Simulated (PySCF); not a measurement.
# C4H10S: calculation and literature

Molfile (atoms numbered from 1):
```
C4H10S
     RDKit          3D

 15 14  0  0  0  0  0  0  0  0999 V2000
   -2.0041    0.8172    0.4207 C   0  0  0  0  0  0  0  0  0  0  0  0
   -0.9318    0.0336   -0.3160 C   0  0  0  0  0  0  0  0  0  0  0  0
    0.3716   -0.0530    0.4635 C   0  0  0  0  0  0  0  0  0  0  0  0
    1.4387   -0.8367   -0.2748 C   0  0  0  0  0  0  0  0  0  0  0  0
    2.9942   -1.0259    0.6329 S   0  0  0  0  0  0  0  0  0  0  0  0
   -2.2413    0.3515    1.3811 H   0  0  0  0  0  0  0  0  0  0  0  0
   -2.9279    0.8749   -0.1587 H   0  0  0  0  0  0  0  0  0  0  0  0
   -1.6738    1.8396    0.6237 H   0  0  0  0  0  0  0  0  0  0  0  0
   -0.7416    0.4961   -1.2913 H   0  0  0  0  0  0  0  0  0  0  0  0
   -1.2942   -0.9793   -0.5262 H   0  0  0  0  0  0  0  0  0  0  0  0
    0.7423    0.9578    0.6693 H   0  0  0  0  0  0  0  0  0  0  0  0
    0.1956   -0.5172    1.4392 H   0  0  0  0  0  0  0  0  0  0  0  0
    1.6443   -0.3967   -1.2533 H   0  0  0  0  0  0  0  0  0  0  0  0
    1.1046   -1.8627   -0.4538 H   0  0  0  0  0  0  0  0  0  0  0  0
    3.3064    0.2789    0.6859 H   0  0  0  0  0  0  0  0  0  0  0  0
  1  2  1  0
  2  3  1  0
  3  4  1  0
  4  5  1  0
  1  6  1  0
  1  7  1  0
  1  8  1  0
  2  9  1  0
  2 10  1  0
  3 11  1  0
  3 12  1  0
  4 13  1  0
  4 14  1  0
  5 15  1  0
M  END
```

What is known from experiment: δ 1H H13/H14 2.52; H11/H12 1.59; H9/H10 1.43; H6/H7/H8 0.92 ppm (measured; solution, not stated per compound (mostly CDCl3 or CCl4); Pretsch, Buehlmann, Badertscher, Structure Determination of Organic Compounds, 4th ed. (2009)).

Computed data (PySCF 2.14): B97-2/pcSseg-2 with gauge-including orbitals, geometry: PBE0-D3(BJ)/def2-TZVP. Gas phase, one averaged value for each set of equivalent atoms, one conformer, non-relativistic Hamiltonian.

**Question.** What does the calculation give, and how does it compare?

**Answer.** 
Reference values: measured (solution, not stated per compound (mostly CDCl3 or CCl4); Pretsch, Buehlmann, Badertscher, Structure Determination of Organic Compounds, 4th ed. (2009)).
| atoms | quantity | reference | computed | computed, scaled |
| --- | --- | --- | --- | --- |
| H13/H14 | δ 1H | 2.52 | 2.32 | 2.32 |
| H11/H12 | δ 1H | 1.59 | 1.49 | 1.54 |
| H9/H10 | δ 1H | 1.43 | 1.28 | 1.34 |
| H6/H7/H8 | δ 1H | 0.92 | 0.99 | 1.07 |

Computed shifts are σ(ref) − σ with the named reference compound (TMS for H and C) calculated as an isolated molecule at the same level. The measured values may be among those fitted. Shieldings were converted by linear fits to measured shifts (mostly CDCl3, TMS scale, for H and C): 1H: δ = 29.81 − 0.938σ (rms 0.14 ppm, 293 shifts, 0.16 ppm with the 4 outliers that the fit left out). A few per cent of atoms miss by over 2 rms, more outside the fitted compound classes. H not on carbon is unscaled (vs computed TMS).

**Question.** How far are the unscaled 1H shifts from the references?

**Answer.** Mean signed difference -0.10 ppm, mean absolute 0.13 ppm over 4 comparisons; the largest is -0.20 ppm at H13/H14 (hydrogen on an sp3 CH2 bonded to S).

Timing: the B97-2/pcSseg-2 NMR shielding run behind this (15 atoms in its input) took 41 s (wall time) on one thread of Arm Neoverse V1, with a peak memory of 1.3 GiB. The host was shared, so the time is rough.
